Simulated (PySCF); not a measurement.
# One shape, several levels: BH2Cl (SMILES [H]B([H])Cl)

Wanted: a comparison of 4 runs (wB97X-V/STO-3G, NEVPT2(12,10)/STO-3G, NEVPT2(2,2)/STO-3G, CISD/STO-3G) of BH2Cl. The job is set up through a Python script.

Program for the calculation: PySCF 2.14.0.

3 further runs of the same task are left out: 3 set aside as unsound or not needed.

### 1 The structure to begin with

The species is BH2Cl (4 atoms), meant as a singlet with charge 0. SMILES: `[H]B([H])Cl`. The B1–H3 distance was set to 1.758 Å, away from the relaxed value. At this shape a bond of the SMILES string is far longer than usual.

Bond lengths: B1–Cl4 1.673 Å, B1–H2 1.172 Å. Angles: H2–B1–Cl4 119.1°. A long bond or contact: B1–H3 1.758 Å.

### 2 A single-point energy at wB97X-V/STO-3G (run 1)

job.py

```python
from pyscf import gto, dft

mol = gto.Mole()
mol.atom = '''
B        0.360050      -0.394201       0.008861
H        1.530830      -0.437901       0.024811
H       -0.512130       1.131590      -0.018950
Cl      -0.506540      -1.825361       0.013101
'''
mol.basis = 'sto-3g'
mol.verbose = 3
mol.max_memory = 1860
mol.charge = 0
mol.build()

calc0 = dft.RKS(mol)
calc0.xc = 'wb97x-v'
calc0.nlcgrids.level = 1
calc0.grids.level = 5
calc0.conv_tol = 1e-10
calc0.kernel()
if not calc0.converged:
    calc0 = calc0.newton().run(calc0.mo_coeff, calc0.mo_occ)

energy = calc0.e_tot
print('E(%s) = %.9f' % ('WB97X-V', energy))
```

Command:

```bash
$ OMP_NUM_THREADS=1 python job.py
```

Log:

```text
converged SCF energy = -480.784271760829
E(WB97X-V) = -480.784271761
```

It took 11 s on 1 thread of Arm Neoverse V1, shared host; peak memory 0.18 GiB.

### 3 A single-point energy at NEVPT2(12,10)/STO-3G (run 2)

input.py

```python
import numpy
from pyscf import gto, scf, mp, mcscf, mrpt

mol = gto.M(
    atom='''
B      0.360050    -0.394201     0.008861
H      1.530830    -0.437901     0.024811
H     -0.512130     1.131590    -0.018950
Cl    -0.506540    -1.825361     0.013101
''',
    charge=0,
    basis='sto-3g',
    max_memory=1860,
    verbose=4,
)

mf = scf.RHF(mol)
mf.conv_tol = 1e-10
mf.kernel()
if not mf.converged:
    mf = mf.newton().run(mf.mo_coeff, mf.mo_occ)

pt = mp.MP2(scf.addons.convert_to_uhf(mf)).run()
noons, natorbs = mcscf.addons.make_natural_orbitals(pt)
print('natural occupations', numpy.round(noons[:40], 4))
cas = mcscf.CASSCF(mf, 10, 12)
cas.fix_spin_(ss=0.0)
cas.natorb = True
cas.kernel(natorbs)
e_pt2 = mrpt.NEVPT(cas).kernel()
e_final = cas.e_tot + e_pt2
print('E(%s) = %.9f' % ('NEVPT2', e_final))
```

Command:

```bash
$ OMP_NUM_THREADS=1 python input.py
```

Log:

```text
PySCF version 2.14.0

[INPUT] num. atoms = 4
[INPUT] num. electrons = 24
[INPUT] charge = 0
[INPUT] spin (= nelec alpha-beta = 2S) = 0
[INPUT] symmetry False subgroup None
[INPUT] Mole.unit = angstrom
[INPUT] Symbol           X                Y                Z      unit          X                Y                Z       unit  Magmom
[INPUT]  1 B      0.360050000000  -0.394201000000   0.008861000000 AA    0.680395891150  -0.744931928030   0.016744863190 Bohr   0.0
[INPUT]  2 H      1.530830000000  -0.437901000000   0.024811000000 AA    2.892849443268  -0.827512959673   0.046885994877 Bohr   0.0
[INPUT]  3 H     -0.512130000000   1.131590000000  -0.018950000000 AA   -0.967785440174   2.138395185297  -0.035810310061 Bohr   0.0
[INPUT]  4 Cl    -0.506540000000  -1.825361000000   0.013101000000 AA   -0.957221871137  -3.449432368462   0.024757301958 Bohr   0.0

nuclear repulsion = 37.545029774029
number of shells = 10
number of NR pGTOs = 48
number of NR cGTOs = 16
basis = sto-3g
ecp = {}

[... 35 lines left out ...]
converged SCF energy = -480.007851972502
[... 32 lines left out ...]
sorting_mo_energy = False
[... 24 lines left out ...]
1-step CASSCF converged in   5 macro ( 41 JK  11 micro) steps
[... 3 lines left out ...]
Natural orbital (expansion on meta-Lowdin AOs) in CAS space
[... 29 lines left out ...]
CASSCF energy = -480.098426999999
[... 7 lines left out ...]
Natural orbital (expansion on meta-Lowdin AOs) in CAS space
[... 37 lines left out ...]
Nevpt2 Energy = -0.000490463889779
E(NEVPT2) = -480.098917464
```

Wall time 27 s (1 thread of Arm Neoverse V1, shared host); peak memory 0.17 GiB.

Run 3 isn't shown in full; the table further down has it.

### 4 A single-point energy at CISD/STO-3G (run 4)

geometry.xyz

```xyz
4
BClH2
B      0.360050    -0.394201     0.008861
H      1.530830    -0.437901     0.024811
H     -0.512130     1.131590    -0.018950
Cl    -0.506540    -1.825361     0.013101
```

input.py

```python
from pyscf import gto, scf, ci

system = gto.Mole()
system.atom = 'geometry.xyz'
system.max_memory = 1860
system.verbose = 3
system.basis = 'sto-3g'
system.build()

myscf = scf.RHF(system)
myscf.conv_tol = 1e-10
myscf.kernel()
if not myscf.converged:
    myscf = myscf.newton().run(myscf.mo_coeff, myscf.mo_occ)

cisd = ci.CISD(myscf, frozen=6)
cisd.kernel()
e_tot = cisd.e_tot
print('E = %.10f Eh' % e_tot)
```

Command:

```bash
$ OMP_NUM_THREADS=1 python input.py
```

Log:

```text
converged SCF energy = -480.007851972502
E(RCISD) = -480.092900491343  E_corr = -0.0850485188411978
E = -480.0929004913 Eh
```

Wall time 0.62 s (1 thread of Arm Neoverse V1, shared host); peak memory 0.1 GiB.

### 5 All runs side by side

| run | level | integration grid | nlc grid | energy (Eh) | dipole moment (D) of the reference | HOMO energy (eV) | LUMO energy (eV) | wall time |
| --- | --- | --- | --- | --- | --- | --- | --- | --- |
| 1 | wB97X-V/STO-3G | 5 | 1 | -480.784272 | 0.70 | -8.69 | 3.37 | 11 s |
| 2 | NEVPT2(12,10)/STO-3G | – | – | -480.098917 | 1.03 | -9.23 | 5.83 | 27 s |
| 3 | NEVPT2(2,2)/STO-3G | – | – | -480.086878 | 1.03 | -9.23 | 5.83 | 0.8 s |
| 4 | CISD/STO-3G | – | – | -480.092900 | 1.03 | -9.23 | 5.83 | 0.62 s |

### 6 Summary of results

```
                                          quantity          value
                               run 4: total energy  -480.09290 Eh
       run 4: dipole moment (Hartree–Fock density)         1.03 D
        run 4: HOMO energy (Hartree–Fock orbitals)       -9.23 eV
        run 4: LUMO energy (Hartree–Fock orbitals)        5.83 eV
      run 4: HOMO–LUMO gap (Hartree–Fock orbitals)       15.06 eV
run 4: correlation energy (6 core orbitals frozen)      -85.0 mEh
```

In runs 1, 2, 3, 4 the basis is minimal, so the values are rough. All runs together took 39 s, the longest 27 s.
